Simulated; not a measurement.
The input, for the program:

```yaml
crystal:
  periodic: [false, false, false]
  atoms:
    - {symbol: Si, position_ang: [0.000000, 0.000000, 0.000000]}
    - {symbol: Al, position_ang: [0.000000, 0.000000, 4.359000]}
basis:
  gaussian: {orbitals: def2-mTZVP}
magnetization: {spin_polarized: false, initial_magnetization: 3}
hamiltonian: {pseudopotentials: {relativity: scalar}}
correlation: {method: sc_nevpt2, electrons: valence}
scf: {lower_state_search: off}
output: {forces: true}
```

```sh
$ dft run in.yaml --threads 1 --pin off --events-out ev --progress --plain --max-ram 2393MiB
```

Question: One thing in this input was set wrong on purpose, beside settings that are merely unusual. What is the gravest fault, and what does the program do?

Answer: Method needs an active space. How the run ends: refused.
```
Error: this correlation method needs an active space: name one as the reference
```

Cost: the CCSD(T)/def2-mTZVP run behind this (2 atoms in its input) lasted 0.03 s of wall time on one thread of Arm Neoverse V1. The host was shared, so the time is rough. The program was a development build.
